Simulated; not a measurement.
Input file for the program: R-PBE0/def2-TZVPPD on PH3 (SMILES P) with ghost functions, monomers drawn apart or pushed together. Files ending in .json are basis or fitting sets from the Basis Set Exchange.

Input:
```yaml
crystal:
  periodic: [false, false, false]
  atoms:
    - {symbol: P, position_ang: [-0.49586256, -0.55325308, 0.41387255]}
    - {symbol: H, position_ang: [-1.84810845, -0.66957907, 0.01012929]}
    - {symbol: H, position_ang: [-0.16150490, 0.39960014, -0.57888956]}
    - {symbol: H, position_ang: [-0.05445446, -1.66632094, -0.34205956]}
basis:
  gaussian:
    orbitals: def2-TZVPPD.json
    ghost_atoms:
      - {symbol: I, position_ang: [0.80769697, 0.10128532, 5.45043591]}
      - {symbol: H, position_ang: [0.40685908, -0.10306645, 3.88305007]}
hamiltonian:
  xc: {name: PBE0}
scf: {lower_state_search: off}
```

Output:

```
Functional definition: PBE0
[...]
these checks for a lower state are left out or cut short: stability, starts, cluster_reference, orbital_swaps, neighbouring_geometries, increment
integrals: 0.07 GiB planned
907 factors; their error is unknown
mean field: 0.58 GiB planned
mean field evaluation 1: about -9333.5599 eV, gradient 1.1e1 eV
mean field evaluation 2: about -9333.7929 eV, gradient 8.3e0 eV
mean field evaluation 4: about -9333.9527 eV, gradient 2.7e-1 eV
mean field evaluation 8: about -9333.9686 eV, gradient 7.7e-3 eV
mean field -9333.96864616 eV, -343.0170209553 hartree, gradient 1.1e-6 eV, S^2 0.000000; 0 other end points of the search recorded, 0 dependent functions left out
reference -9333.96867736 eV, -343.0170221019 hartree; 9, 9 occupied and 166, 166 virtual orbitals, 907 factors
Total energy: -9333.96867736 eV, -343.0170221019 hartree
Checks for a lower state left out: stability, starts, cluster_reference, orbital_swaps, neighbouring_geometries, increment
```

Self-consistency was reached.

Cost: around 1.4 core-seconds (rough).
